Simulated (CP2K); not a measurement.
# GFN0-xTB run of AlNH6 (Al(NH3)H3)

Aim: the energy difference between two shapes of AlNH6 (Al(NH3)H3) at GFN0-xTB, from 2 runs. 

The calculation is run with CP2K 2026.2.

5 further runs of the same task are left out: 1 that didn't finish, 4 set aside as unsound or not needed.

## 1. The system as given

The species is AlNH6 (8 atoms), meant as a singlet with charge 0. As SMILES, `[H][Al]([H])([H])<-[NH3]`. The shape comes from GFN2-xTB, which is rough for such elements, and wasn't checked as a minimum.

Bond lengths: Al1–N2 2.053 Å, N2–H3 1.017 Å, N2–H4 1.018 Å, N2–H5 1.018 Å, Al1–H6 1.570 Å, Al1–H7 1.570 Å, Al1–H8 1.571 Å. Some angles: Al1–N2–H3 110.9°, Al1–N2–H4 110.3°, Al1–N2–H5 110.8°, N2–Al1–H6 97.7°, N2–Al1–H7 97.7°, N2–Al1–H8 97.9°, H3–N2–H4 108.2°, H3–N2–H5 108.3°, H4–N2–H5 108.2°, H6–Al1–H7 118.1°.

## 2. The energy at GFN0-xTB

The input, molecule.inp:

```
&global
 project molecule
 run_type ENERGY
 print_level MEDIUM
&end global

&force_eval
 method Quickstep
 &dft
  ! Quickstep
  &qs
   method XTB
   eps_default 1.0E-10
   &xtb
    gfn_type 0
    check_atomic_charges F
   &end xtb
  &end qs
  &poisson
   periodic NONE
   poisson_solver ANALYTIC
  &end poisson
  &scf
   scf_guess ATOMIC
   eps_scf 1.0E-06
   max_scf 150
   added_mos 2
   &diagonalization
    algorithm STANDARD
   &end diagonalization
   &mixing
    method DIRECT_P_MIXING
    alpha 0.4
   &end mixing
  &end scf
  &print
   &moments
    periodic F
    reference COM
    max_moment 1
   &end moments
   &mo ON
    energies T
    occupation_numbers T
    ndigits 6
    &each
     qs_scf 0
    &end each
    add_last NUMERIC
   &end mo
   &hirshfeld OFF
   &end hirshfeld
  &end print
 &end dft
 &subsys
  &cell
   abc 10.5 10.7 10.6
   periodic NONE
  &end cell
  &coord
   Al    -0.003210     0.003300    -1.081610
   N      0.001320    -0.005080     0.971240
   H     -0.947740     0.031660     1.336200
   H      0.509990     0.801710     1.326690
   H      0.448970    -0.846490     1.328250
   H      1.552450    -0.025230    -1.294610
   H     -0.753790     1.367490    -1.284780
   H     -0.807980    -1.327350    -1.301380
  &end coord
  &topology
   &center_coordinates
   &end center_coordinates
  &end topology
 &end subsys
&end force_eval
```

The run is started by

```bash
$ OMP_NUM_THREADS=1 cp2k.psmp -i molecule.inp > molecule.out 2>&1
```

Standard output:

```text
CP2K| version string:                                       CP2K version 2026.2
[...]
 GLOBAL| Method name                                                        CP2K
[...]
 GLOBAL| Run type                                                         ENERGY
[...]
                             - Atoms:                                          8
[...]
                             - Spherical basis functions:                     25
[...]
 Number of electrons:                                                         14
[...]
 TB_DIPOLE| Moment [Debye]          0.01048856      -0.01897537       4.70403938
 TB_DIPOLE| Derivative [a.u.]       0.00000000       0.00000000       0.00000000
[...]
 ENERGY| Total FORCE_EVAL ( QS ) energy [hartree]             -7.718617877679904
[...]
```

It took 0.4 s on 1 thread of Arm Neoverse N1, shared host; peak memory 0.14 GiB.

## 3. The distorted shape at the same level

The input, mol.inp:

```
&GLOBAL
   PROJECT_NAME mol
   RUN_TYPE ENERGY
   PRINT_LEVEL MEDIUM
&END GLOBAL
&FORCE_EVAL
   METHOD QUICKSTEP
   &DFT
      &QS
         METHOD XTB
         EPS_DEFAULT 1.0E-10
         &XTB
            GFN_TYPE 0
            CHECK_ATOMIC_CHARGES F
         &END XTB
      &END QS
      &POISSON
         PERIODIC NONE
         POISSON_SOLVER ANALYTIC
      &END POISSON
      &SCF
         SCF_GUESS ATOMIC
         EPS_SCF 1.0E-06
         MAX_SCF 150
         ADDED_MOS 2
         &DIAGONALIZATION
            ALGORITHM STANDARD
         &END DIAGONALIZATION
         &MIXING
            METHOD DIRECT_P_MIXING
            ALPHA 0.4
         &END MIXING
      &END SCF
      &PRINT
         &MOMENTS
            PERIODIC F
            REFERENCE COM
            MAX_MOMENT 1
         &END MOMENTS
         &MO ON
            ENERGIES T
            OCCUPATION_NUMBERS T
            NDIGITS 6
            &EACH
               QS_SCF 0
            &END EACH
            ADD_LAST NUMERIC
         &END MO
         &HIRSHFELD OFF
         &END HIRSHFELD
      &END PRINT
   &END DFT
   &SUBSYS
      &CELL
         ABC 10.6 10.7 10.8
         PERIODIC NONE
      &END CELL
      &COORD
         Al     0.090662     0.023836    -1.058082
         N     -0.105070    -0.034915     0.968880
         H     -0.935781     0.070574     1.342782
         H      0.426081     0.778197     1.324597
         H      0.469357    -0.867881     1.395265
         H      1.627958    -0.064992    -1.360141
         H     -0.772637     1.399845    -1.283435
         H     -0.936336    -1.299923    -1.325439
      &END COORD
      &TOPOLOGY
         &CENTER_COORDINATES
         &END CENTER_COORDINATES
      &END TOPOLOGY
   &END SUBSYS
&END FORCE_EVAL
```

The run is started by

```bash
$ OMP_NUM_THREADS=1 cp2k.psmp -i mol.inp -o mol.out
```

Standard output:

```text
CP2K| version string:                                       CP2K version 2026.2
[...]
 GLOBAL| Method name                                                        CP2K
[...]
 GLOBAL| Run type                                                         ENERGY
[...]
                             - Atoms:                                          8
[...]
                             - Spherical basis functions:                     25
[...]
 Number of electrons:                                                         14
[...]
 TB_DIPOLE| Moment [Debye]          0.79797835       0.12093534       5.18409888
 TB_DIPOLE| Derivative [a.u.]       0.00000000       0.00000000       0.00000000
[...]
 ENERGY| Total FORCE_EVAL ( QS ) energy [hartree]             -7.698619070614427
[...]
```

Wall time 0.4 s (1 thread of Arm Neoverse N1, shared host); peak memory 0.14 GiB.

## 4. Outcome

At GFN0-xTB:

| quantity | value |
| --- | --- |
| first shape: total energy | -7.71862 Eh |
| first shape: dipole moment (from atomic charges alone) | 4.70 D |
| first shape: HOMO energy | -12.94 eV |
| first shape: LUMO energy | -6.02 eV |
| first shape: HOMO–LUMO gap | 6.92 eV |
| first shape: dispersion energy | -3.19 kJ/mol |
| distorted shape: total energy | -7.69862 Eh |
| distorted shape: dipole moment (from atomic charges alone) | 5.25 D |
| distorted shape: HOMO energy | -13.01 eV |
| distorted shape: LUMO energy | -6.02 eV |
| distorted shape: HOMO–LUMO gap | 6.99 eV |
| distorted shape: dispersion energy | -3.16 kJ/mol |
| energy change with the atoms displaced | 0.544 eV |

**Reading.** With the atoms displaced the energy rises by 0.54 eV (12.5 kcal/mol). The first shape isn't relaxed at this level, so the change isn't measured from a minimum. The dipole (first shape) comes from point charges on the atoms alone, without atomic dipoles, so it is partial. The dipole (distorted shape) comes from point charges on the atoms alone, without atomic dipoles, so it is partial.
